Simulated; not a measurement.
Input (wB97X/def2-TZVPD):

Input:
```yaml
crystal:
  periodic: [false, false, false]
  atoms:
    - {symbol: C, position_ang: [0.00000000, -0.00000000, -0.00000000]}
    - {symbol: H, position_ang: [-0.71661146, -0.27989468, -0.80513041]}
    - {symbol: H, position_ang: [0.12026600, 1.10687773, 0.02158179]}
    - {symbol: H, position_ang: [-0.39018309, -0.35021633, 0.98245288]}
    - {symbol: H, position_ang: [0.98652855, -0.47676672, -0.19890426]}
basis:
  gaussian:
    orbitals: def2-TZVPD
hamiltonian:
  xc: {name: wB97X}
```

End of the output:

```
integrals: 0.02 GiB planned
378 factors; their error is unknown
integrals: 0.05 GiB planned
191 factors; integrals over basis functions are off by at most 2.5e-6 eV
mean field: 0.17 GiB planned
mean field evaluation 1: about -1100.6359 eV, gradient 2.9e1 eV
mean field evaluation 2: about -1101.6242 eV, gradient 2.0e1 eV
mean field evaluation 4: about -1102.5181 eV, gradient 1.2e-1 eV
mean field evaluation 8: about -1102.4930 eV, gradient 3.6e-2 eV
mean field -1102.49295693 eV, -40.5158688706 hartree, gradient 8.3e-6 eV, S^2 0.000000; 0 other end points of the search recorded, 0 dependent functions left out
reference -1102.49293346 eV, -40.5158680080 hartree; 5, 5 occupied and 68, 68 virtual orbitals, 378 factors
Total energy: -1102.49293346 eV, -40.5158680080 hartree
```
